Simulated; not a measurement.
## Cost against result

The pair of HF (SMILES F, atoms 1–2) and OCS (SMILES O=C=S, atoms 3–5), both closed shells, in one local arrangement (a lower one may exist), relaxed at PBE0-D4/def2-TZVP:

F1  (-0.441, -0.721, -2.402)
H2  (-0.418, -0.655, -1.481)
O3  (-0.229, -0.314, 0.402)
C4  (0.235, 0.381, 1.202)
S5  (0.853, 1.308, 2.280)
(Å)

Interaction energies are counterpoise-corrected; the time is that of the whole pair.

Computed with an electronic-structure code (basis: as named in each row); correlated methods freeze the cores. B3LYP uses VWN-RPA correlation. Extrapolation: Hartree–Fock as exp(−7.88 √X), correlation as X^−2.97.

Times are rough, for one single point on 2 threads of a shared host (Arm Neoverse V2).

The estimate by CCSD(T) at an estimated basis limit (MP2 extrapolated from triple and quadruple zeta, plus CCSD(T) − MP2 in triple zeta) is -12.7 kJ/mol.

```
   method        basis  time (s)  interaction energy (kJ/mol)  method less estimate
       HF       STO-3G   under 1                          1.6                  14.3
   PBE-D4       STO-3G   under 1                         -6.2                   6.4
    SPW92     def2-SVP   under 1                        -19.8                  -7.2
   PBE-D4     def2-SVP   under 1                        -12.2                   0.5
 B3LYP-D4        6-31G   under 1                        -17.1                  -4.4
  PBE0-D4     def2-SVP   under 1                        -12.8                  -0.2
  CCSD(T)     def2-SVP   under 1                         -9.8                   2.8
   PBE-D4  def2-TZVPPD         1                        -13.6                  -0.9
revPBE-D4  def2-TZVPPD         1                        -10.6                   2.1
  BLYP-D4  def2-TZVPPD         2                        -13.1                  -0.4
  PBE0-D4  def2-TZVPPD         2                        -13.4                  -0.8
 HSE06-D4  def2-TZVPPD         2                        -13.4                  -0.7
 B3LYP-D4  def2-TZVPPD         2                        -14.0                  -1.4
  wB97M-V     def2-SVP         2                        -12.5                   0.2
r2SCAN-D4  def2-TZVPPD         3                        -13.1                  -0.5
   B2PLYP  def2-TZVPPD         4                        -12.0                   0.6
   B97M-V  def2-TZVPPD         5                        -13.1                  -0.4
  wB97X-V  def2-TZVPPD         6                        -12.4                   0.2
  wB97M-V  def2-TZVPPD         6                        -12.7                   0.0
      MP2  def2-QZVPPD         8                        -11.5                   1.2
  CCSD(T)  def2-TZVPPD        40                        -11.6                   1.1
```

T1 diagnostic: at most 0.021.
